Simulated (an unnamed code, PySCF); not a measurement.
Gas-phase reaction in SMILES: CC#N [acetonitrile] + C (CH4) -> C#N (CHN) + CC (C2H6) [ethane]
Geometries: B3LYP-D3(BJ)/def2-TZVP minima from the unnamed code.

Property: bond separation energy (enthalpy at 298 K, with B3LYP-D3(BJ) rigid-rotor harmonic-oscillator terms from PySCF), in kcal/mol. Valence correlation only, unless marked. No spin-orbit coupling. No relativistic terms. CBS marks a two-point X^-3 extrapolation of the correlation energy; Hartree-Fock from the larger set. The bracket is a focal-point correction in the basis named.

From measured enthalpies of formation at 298 K: 10.7 kcal/mol (CC#N 18.0, G2/97 table; C#N (CHN) 30.9, ATcT 1.112; C (CH4) -17.8, ATcT 1.112; CC (C2H6) -20.0, ATcT 1.112). It holds spin-orbit effects, which the calculations lack, and core correlation, which the frozen-core levels lack. This is an older compilation, not checked against later work.

```
level                                                     program  bond separation energy (kcal/mol)  error against measurement
-------------------------------------------------  --------------  ---------------------------------  -------------------------
BLYP-D3(BJ)/def2-TZVPD                            unnamed + dftd3                               12.4                        1.7
BHLYP/def2-TZVPD                                          unnamed                               12.4                        1.7
wB97X/def2-TZVPD                                          unnamed                               12.1                        1.4
MP2/cc-pwCVTZ                                             unnamed                               11.3                        0.6
SCS-MP2/cc-pwCVTZ                                         unnamed                               10.8                        0.1
CCSD/6-31G                                                unnamed                                9.8                       -0.9
RI-MP2/CBS(cc-pVTZ,cc-pVQZ)+[CCSD(T)-MP2]/cc-pVTZ         unnamed                               10.8                        0.1
```
